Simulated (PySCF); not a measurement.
## C5H7O: g tensor and hyperfine couplings

C5H7O (doublet state).
Cartesian coordinates in Å at the GFN2-xTB level; atoms count from 1:
```xyz
13
C5H7O angstrom
C      2.2045    0.5357    0.1851
C      0.8454    0.4059    0.5770
O      0.4501    0.7633    1.6913
C     -0.0847   -0.1847   -0.4245
C     -1.2249   -1.0296    0.0982
C     -1.5087    0.3244   -0.4370
H      2.9134    0.9577    0.8759
H      2.5490    0.2253   -0.7844
H      0.3623   -0.4647   -1.3688
H     -1.2613   -1.1653    1.1686
H     -1.5131   -1.8958   -0.4773
H     -1.9995    0.4215   -1.3932
H     -1.7369    1.1067    0.2713
```

The hyperfine couplings belong to this conformer and change with its torsions.

Identity: `C1C(C(=O)[CH2])C1` [radical].

Level of theory: PySCF 2.14.0, UKS B3LYP, pcH-1 on C H O, non-relativistic, mean-field spin-orbit, GIAO. One conformer (not necessarily the lowest) at the GFN2-xTB geometry, without solvent, vibrations or thermal averaging. The geometry wasn't refined by DFT: couplings that depend on bond lengths, twists or pyramidal angles can differ widely from those at the functional's own minimum. No stability test was run, so a lower SCF solution isn't excluded.

```json
{
  "g1, g2, g3": "2.00218, 2.00417, 2.00860",
  "g_iso": "2.00498",
  "Form of g": "rhombic: the two nearest values differ by 31 % of g3 − g1",
  "⟨S²⟩": "0.7638 (exact 0.7500)",
  "α and β electrons": "23, 22",
  "Total energy": "-269.90700 Eh"
}
```

Hyperfine couplings atom by atom, in G; T1 to T3 are the principal values of the dipolar part (MHz turned into gauss with g_iso; 10 G = 1 mT):

```json
{"atom": "C1", "isotope": "13C", "a_iso": "24.6", "T1": "-24.0", "T2": "-23.7", "T3": "47.7", "Mulliken spin population": "0.90"}
{"atom": "C2", "isotope": "13C", "a_iso": "-14.5", "T1": "-5.4", "T2": "1.6", "T3": "3.8", "Mulliken spin population": "-0.13"}
{"atom": "O3", "isotope": "17O", "a_iso": "-7.0", "T1": "-32.6", "T2": "16.2", "T3": "16.4", "Mulliken spin population": "0.30"}
{"atom": "C4", "isotope": "13C", "a_iso": "-0.9", "T1": "-0.3", "T2": "0.0", "T3": "0.3", "Mulliken spin population": "0.00"}
{"atom": "C5", "isotope": "13C", "a_iso": "-1.0", "T1": "-0.3", "T2": "-0.1", "T3": "0.4", "Mulliken spin population": "0.01"}
{"atom": "C6", "isotope": "13C", "a_iso": "-1.0", "T1": "-0.3", "T2": "-0.1", "T3": "0.4", "Mulliken spin population": "0.01"}
{"atom": "H7", "isotope": "1H", "a_iso": "-18.8", "T1": "-10.9", "T2": "-0.8", "T3": "11.7", "Mulliken spin population": "-0.04"}
{"atom": "H8", "isotope": "1H", "a_iso": "-19.1", "T1": "-11.6", "T2": "-0.5", "T3": "12.1", "Mulliken spin population": "-0.04"}
{"atom": "H9", "isotope": "1H", "a_iso": "-0.2", "T1": "-1.0", "T2": "-1.0", "T3": "2.0", "Mulliken spin population": "0.00"}
{"atom": "H10", "isotope": "1H", "a_iso": "0.7", "T1": "-0.6", "T2": "-0.5", "T3": "1.1", "Mulliken spin population": "0.00"}
{"atom": "H11", "isotope": "1H", "a_iso": "-0.5", "T1": "-0.4", "T2": "-0.2", "T3": "0.6", "Mulliken spin population": "0.00"}
{"atom": "H12", "isotope": "1H", "a_iso": "-0.5", "T1": "-0.4", "T2": "-0.2", "T3": "0.6", "Mulliken spin population": "0.00"}
{"atom": "H13", "isotope": "1H", "a_iso": "0.8", "T1": "-0.6", "T2": "-0.5", "T3": "1.1", "Mulliken spin population": "0.00"}
```

The largest Mulliken spin populations are on C1 (+0.90), O3 (+0.30) and C2 (-0.13). The positive populations add up to 1.20 and the negative ones to -0.20, together 2S = 1. The angles at C1 add up to 360.0°, so it is planar; its axial dipolar tensor and the negative couplings of its protons fit spin in a p orbital normal to that plane.

Axes: g3 points within 10° of the C1–H8 bond.

Under fast tumbling the dipolar parts average out, and these isotropic splittings remain: 1 × 1H (H8, I = 1/2, 2 lines) with 1.91 mT, 1 × 1H (H7, I = 1/2, 2 lines) with 1.88 mT, 2 × 1H (H10/H13, I = 1/2, 3 lines) with 0.08 mT and 2 × 1H (H11/H12, I = 1/2, 3 lines) with 0.05 mT.

H7 and H8 aren't averaged: C1 is flat or nearly so (angle sum 360°), and its turn about the short C1–C2 bond (1.42 Å) is taken as slow.

The 17O coupling of O3 (-19.5 MHz) shows only in satellite lines or after enrichment, since that isotope makes up about 0.038 % of natural oxygen.

The 13C coupling of C1 (68.9 MHz) shows only in satellite lines or after enrichment, since that isotope makes up about 1.07 % of natural carbon.

Time: 31 s of wall time (grids of density and orbitals included); peak memory 0.80 GiB. Hardware: one thread of an Arm Neoverse V2, shared host.
